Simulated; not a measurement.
Input file for the program: R-BLYP/def2-TZVPPD on H2O (SMILES O). Files ending in .json are basis or fitting sets from the Basis Set Exchange.

Input:
```yaml
crystal:
  periodic: [false, false, false]
  atoms:
    - {symbol: O, position_ang: [0.24599637, 0.28892396, -0.05210332]}
    - {symbol: H, position_ang: [0.38210262, -0.47114322, -0.62652152]}
    - {symbol: H, position_ang: [-0.54111725, 0.08411645, 0.46665587]}
basis:
  gaussian:
    orbitals: def2-TZVPPD.json
hamiltonian:
  xc: {name: BLYP}
scf: {lower_state_search: off}
```

The head of its log:

```
WARN dft: RAYON_NUM_THREADS=1 ignored (pool sized by the plan → 1); use --threads N
Functional definition: BLYP
these checks for a lower state are left out or cut short: stability, starts, cluster_reference, orbital_swaps, neighbouring_geometries, increment
integrals: 0.01 GiB planned
302 factors; their error is unknown
mean field: 0.11 GiB planned
mean field evaluation 1: about -2074.1777 eV, gradient 6.3e1 eV
mean field evaluation 2: about -2037.5852 eV, gradient 1.4e2 eV
```

Predict the final total energy.

-76.4525 hartree.
